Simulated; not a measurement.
## Energy profile

The step: CH₂O₂ ([O][CH][OH]) + H₂O → CH₂O₂ ([O][CH][OH]) + H₂O; bonds formed: H1–O7, O5–H6; bonds broken: H1–O2, H6–O7 (atoms numbered as in the saddle structure below).

```json
{"atom": "H1", "x (Å)": "-0.8662", "y (Å)": "0.1347", "z (Å)": "0.4810"}
{"atom": "O2", "x (Å)": "-0.6623", "y (Å)": "-1.0851", "z (Å)": "0.1217"}
{"atom": "C3", "x (Å)": "0.3965", "y (Å)": "-0.9939", "z (Å)": "-0.5531"}
{"atom": "H4", "x (Å)": "0.8019", "y (Å)": "-1.9145", "z (Å)": "-0.9923"}
{"atom": "O5", "x (Å)": "1.0240", "y (Å)": "0.0777", "z (Å)": "-0.7592"}
{"atom": "H6", "x (Å)": "0.3059", "y (Å)": "0.9430", "z (Å)": "-0.1312"}
{"atom": "O7", "x (Å)": "-0.6202", "y (Å)": "1.2619", "z (Å)": "0.4785"}
{"atom": "H8", "x (Å)": "-0.3794", "y (Å)": "1.5764", "z (Å)": "1.3546"}
```

Electronic energies by CCSD(T) at an estimated basis limit (MP2 extrapolated from triple and quadruple zeta, plus CCSD(T) − MP2 in triple zeta), on PBE0-D4/def2-TZVP structures; CH4O3, closed shell; no counterpoise correction. Computed with an electronic-structure code (basis: def2-TZVPP and def2-QZVPP); correlated methods freeze the cores. Extrapolation: Hartree–Fock as exp(−7.88 √X), correlation as X^−2.97.

Q: Give the profile in kcal/mol, counted from the separated reactants. (To be estimated.)

A: Computed:
| point | kcal/mol |
| --- | --- |
| separated: CH2O2 (linked as [O][CH][OH]; H1, O2, C3, H4, O5; singlet) + H2O (H6, O7, H8; singlet) | 0.00 |
| start structure | -10.27 |
| saddle | 5.16 |
| end structure | -10.27 |
| separated: H2O (H1, O7, H8; singlet) + CH2O2 (linked as [O][CH][OH]; O2, C3, H4, O5, H6; singlet) | 0.00 |

No T1 diagnostic of these runs exceeds 0.017.

For scale, one of the runs: CCSD(T)/def2-TZVPP, 180 basis functions, launched by `dft run in.yaml --threads 2 --pin off --events-out ev --progress --plain --max-ram 4352MiB`. The run took 20 s on 2 CPU threads (shared host), with 2 GiB of host memory at its peak.
